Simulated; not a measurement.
Basis-set extrapolation for `C=CC(O)F` (PBE0-D4/def2-TZVP geometry, frozen core). Multiplicity 1, RHF reference.

|  | def2-TZVPP | def2-QZVPP |
| --- | --- | --- |
| HF | -290.915766 | -290.928698 |
| MP2 correlation | -0.976660 | -1.052223 |
| CCSD(T) correlation | -1.042837 | not run |

Energies in hartree. Use E(X) = E(∞) + A·exp(−7.88·√X) for Hartree–Fock and E(X) = E(∞) + B·X^(−2.97) for correlation, with X = 3 and 4, and add CCSD(T) minus MP2 of the smaller set to the MP2 limit.

Q: What is the CCSD(T) energy at the basis-set limit?

A: HF limit: -290.928698 + (-0.012932) × 0.13774 = -290.93048. MP2 limit: -1.052223 + (-0.075563) × 0.74074 = -1.10820. Higher-order term: -1.042837 − (-0.976660) = -0.06618. Total: -292.10486 hartree, 384.0 kJ/mol below CCSD(T)/def2-TZVPP.

Wall-clock times of runs on this molecule (10 atoms): PBE0-D4/def2-TZVPP single point, 1.6 s; CCSD(T)/def2-TZVPP single point, 85 s. They ran on 4 threads of Arm Neoverse V2. The hosts were shared with other jobs. The program was a development build.
